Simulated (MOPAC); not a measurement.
# C3H3FS (SMILES FCC1=CS1): MNDOD, part 2 of 2

MOPAC 23.2.5.

**3. The doublet cation: a single-point energy at MNDOD**

calc.mop reads:

```
MNDOD CHARGE=1 DISP 1SCF DOUBLET UHF AUX(PRECISION=9) THREADS=1
C3H3FS energy

F 0.604198 1 1.151843 1 1.566075 1
C 0.185371 1 1.195417 1 0.279941 1
C -0.476124 1 -0.065210 1 -0.149000 1
C -0.917427 1 -1.300818 1 0.040436 1
S -1.267285 1 -0.753155 1 -1.650102 1
H 1.063857 1 1.399783 1 -0.391913 1
H -0.531110 1 2.052478 1 0.149594 1
H -1.058886 1 -2.159511 1 0.658842 1
```

Launch:

```sh
mopac calc.mop
```

calc.out:

```text
MOPAC v23.2.5
MNDOD CALCULATION RESULTS

 *  MNDOD      - The MNDOD Hamiltonian to be used
 *  DOUBLET    - SPIN STATE DEFINED AS A DOUBLET
 *  UHF        - UNRESTRICTED HARTREE-FOCK CALCULATION
 *
 *
 *
 *                 CHARGE ON SYSTEM = +1
 *
 *
 *
 *  1SCF       - DO 1 SCF AND THEN STOP
 *  THREADS=1  - MULTI-THREADING NOT USED
 *  AUX        - OUTPUT AUXILIARY INFORMATION
 *  DISP       - PRINT DISPERSION AND HYDROGEN BOND ENERGIES
MNDOD CHARGE=1 DISP 1SCF DOUBLET UHF AUX(PRECISION=9) THREADS=1
 C3H3FS energy

   ATOM   CHEMICAL          X               Y               Z
  NUMBER   SYMBOL      (ANGSTROMS)     (ANGSTROMS)     (ANGSTROMS)

     1       F          0.60419800  *   1.15184300  *   1.56607500  *
     2       C          0.18537100  *   1.19541700  *   0.27994100  *
     3       C         -0.47612400  *  -0.06521000  *  -0.14900000  *
     4       C         -0.91742700  *  -1.30081800  *   0.04043600  *
     5       S         -1.26728500  *  -0.75315500  *  -1.65010200  *
     6       H          1.06385700  *   1.39978300  *  -0.39191300  *
     7       H         -0.53111000  *   2.05247800  *   0.14959400  *
     8       H         -1.05888600  *  -2.15951100  *   0.65884200  *

          CARTESIAN COORDINATES

    NO.       ATOM           X           Y           Z

     1         F          0.6042      1.1518      1.5661
     2         C          0.1854      1.1954      0.2799
     3         C         -0.4761     -0.0652     -0.1490
     4         C         -0.9174     -1.3008      0.0404
     5         S         -1.2673     -0.7532     -1.6501
     6         H          1.0639      1.3998     -0.3919
     7         H         -0.5311      2.0525      0.1496
     8         H         -1.0589     -2.1595      0.6588

           Empirical Formula: C3 H3 F S  =     8 atoms

      MOLECULAR POINT GROUP   :   Cs

 DOUBLET STATE CALCULATION

          UHF CALCULATION, NO. OF ALPHA ELECTRONS =   14
                           NO. OF BETA  ELECTRONS =   13

 -------------------------------------------------------------------------------
 MNDOD CHARGE=1 DISP 1SCF DOUBLET UHF AUX(PRECISION=9) THREADS=1
 C3H3FS energy

     1SCF WAS SPECIFIED, SO BFGS WAS NOT USED
     SCF FIELD WAS ACHIEVED

                              MNDOD CALCULATION

          FINAL HEAT OF FORMATION =        221.02085 KCAL/MOL =     924.75125 KJ/MOL

          TOTAL ENERGY            =     -24968.29164 KCAL/MOL = ELECTRONIC ENERGY + CORE-CORE REPULSION
          ENERGY OF ATOMS         =      25189.31249 KCAL/MOL
                              SUM =        221.02085 KCAL/MOL
          DISPERSION ENERGY       =          0.00000 KCAL/MOL
                              SUM =        221.02085 KCAL/MOL = FINAL HEAT OF FORMATION

          TOTAL ENERGY            =      -1082.70637 EV
          ELECTRONIC ENERGY       =      -2969.69335 EV
          CORE-CORE REPULSION     =       1886.98698 EV
          COSMO AREA              =        117.93 SQUARE ANGSTROMS
          COSMO VOLUME            =        103.88 CUBIC ANGSTROMS

          IONIZATION POTENTIAL    =         15.760182 EV
          ALPHA SOMO LUMO (EV)    =        -15.760 -6.406
          BETA  SOMO LUMO (EV)    =        -17.083 -7.987
          NO. OF ALPHA ELECTRONS  =         14
          NO. OF BETA  ELECTRONS  =         13
          MOLECULAR WEIGHT        =         90.1151         POINT GROUP:  Cs

          MOLECULAR DIMENSIONS (Angstroms)

            Atom       Atom       Distance
            H     8    H     7     4.27536
            S     5    F     1     3.80797
            H     7    H     6     1.75717

          SCF CALCULATIONS        =          1

          WALL-CLOCK TIME         =      0.020 SECONDS
          COMPUTATION TIME        =      0.019 SECONDS

   ATOM   CHEMICAL          X               Y               Z
  NUMBER   SYMBOL      (ANGSTROMS)     (ANGSTROMS)     (ANGSTROMS)

     1       F          0.60419800  *   1.15184300  *   1.56607500  *
     2       C          0.18537100  *   1.19541700  *   0.27994100  *
     3       C         -0.47612400  *  -0.06521000  *  -0.14900000  *
     4       C         -0.91742700  *  -1.30081800  *   0.04043600  *
     5       S         -1.26728500  *  -0.75315500  *  -1.65010200  *
     6       H          1.06385700  *   1.39978300  *  -0.39191300  *
     7       H         -0.53111000  *   2.05247800  *   0.14959400  *
     8       H         -1.05888600  *  -2.15951100  *   0.65884200  *

                             CARTESIAN COORDINATES

   1    F        0.604198000     1.151843000     1.566075000
   2    C        0.185371000     1.195417000     0.279941000
   3    C       -0.476124000    -0.065210000    -0.149000000
   4    C       -0.917427000    -1.300818000     0.040436000
   5    S       -1.267285000    -0.753155000    -1.650102000
   6    H        1.063857000     1.399783000    -0.391913000
   7    H       -0.531110000     2.052478000     0.149594000
   8    H       -1.058886000    -2.159511000     0.658842000

           Empirical Formula: C3 H3 F S  =     8 atoms

      MOLECULAR POINT GROUP   :   Cs

          ALPHA EIGENVALUES
 -51.07936 -44.43507 -33.97522 -26.55707 -24.61832 -22.16855 -21.92458 -21.59375
 -19.26984 -19.08204 -18.34287 -17.88303 -17.43737 -15.76018  -6.40559  -6.37351
  -5.38542  -1.99558  -1.63816  -1.33033  -1.26148  -0.39036   0.44934  13.10068
  13.13685  13.26409  14.21433  14.45278

           BETA EIGENVALUES
 -51.07064 -44.19985 -33.93931 -26.40225 -23.86565 -22.09660 -21.86378 -21.21291
 -18.94496 -18.58144 -17.78364 -17.54555 -17.08280  -7.98659  -6.14333  -6.03950
  -4.77063  -1.93159  -1.61051  -1.31772  -1.25346  -0.38197   0.43873  14.06828
  14.31667  14.41148  14.63439  14.85210

              NET ATOMIC CHARGES AND DIPOLE CONTRIBUTIONS

  ATOM NO.   TYPE          CHARGE      No. of ELECS.   s-Pop       p-Pop       d-Pop
    1          F          -0.195338        7.1953     1.89174     5.30360
    2          C           0.314676        3.6853     1.17984     2.50549
    3          C          -0.194136        4.1941     1.29040     2.90373
    4          C          -0.065180        4.0652     1.28878     2.77640
    5          S           0.801790        5.1982     1.84516     3.27414     0.07891
    6          H           0.062065        0.9379     0.93793
    7          H           0.062067        0.9379     0.93793
    8          H           0.214056        0.7859     0.78594
 DIPOLE           X         Y         Z       TOTAL
 POINT-CHG.    -3.010    -2.737    -5.568     6.896
 HYBRID         0.131    -0.232     0.664     0.716
 SUM           -2.880    -2.969    -4.903     6.415

          ATOMIC ORBITAL ELECTRON POPULATIONS

     Atom    s        px        py        pz      x^2-y^2     xz        z^2       yz        xy
    1  F   1.89174   1.91234   1.96440   1.42685
    2  C   1.17984   0.92012   0.82800   0.75737
    3  C   1.29040   0.93906   0.98196   0.98271
    4  C   1.28878   0.88948   0.94346   0.94346
    5  S   1.84516   1.16942   1.10623   0.99849   0.00347   0.01910   0.02349   0.02750   0.00535
    6  H   0.93793
    7  H   0.93793
    8  H   0.78594

                    (SZ)    =    0.500000
                    (S**2)  =    0.765004

          ATOMIC ORBITAL SPIN POPULATIONS

    Atom   Total    s     px     py     pz   x^2-y^2  xz     z^2    yz     xy
         Atomic
    1  F -0.0021 -0.000 -0.001 -0.001 -0.000
    2  C -0.0144 -0.002 -0.004 -0.008 -0.001
    3  C  0.1377  0.005  0.117  0.024 -0.008
    4  C  0.0192 -0.001  0.039  0.005 -0.023
    5  S  0.8524  0.043  0.613  0.153  0.043  0.000  0.000  0.001 -0.000  0.000
    6  H  0.0063  0.006
    7  H  0.0063  0.006
    8  H -0.0054 -0.005

 *                    *
 * JOB ENDED NORMALLY *
 *                    *

 TOTAL JOB TIME:             0.03 SECONDS

 == MOPAC DONE ==
```

It took 0.04 s on 1 thread of Arm Neoverse N1, shared host.

**4. Outcome**

This closing draws on all 2 parts.

At MNDOD:

```
                                          quantity           value
                   run 2, MNDOD: heat of formation   31.4 kcal/mol
          run 2, MNDOD: lowest harmonic wavenumber         52 cm⁻¹
         run 2, MNDOD: highest harmonic wavenumber       3544 cm⁻¹
                   run 2, MNDOD: zero-point energy    145.7 kJ/mol
                      doublet cation: total energy    -39.78873 Eh
        doublet cation: HOMO energy (over α and β)       -15.76 eV
        doublet cation: LUMO energy (over α and β)        -7.99 eV
                 doublet cation: heat of formation  221.0 kcal/mol
                              doublet cation: ⟨S²⟩           0.765
vertical ionisation energy (to the doublet cation)        8.224 eV
```

In words: Removing an electron at fixed nuclei costs 8.22 eV (190 kcal/mol). All 18 modes (run 2, MNDOD) are real, so the shape is a minimum at this level.
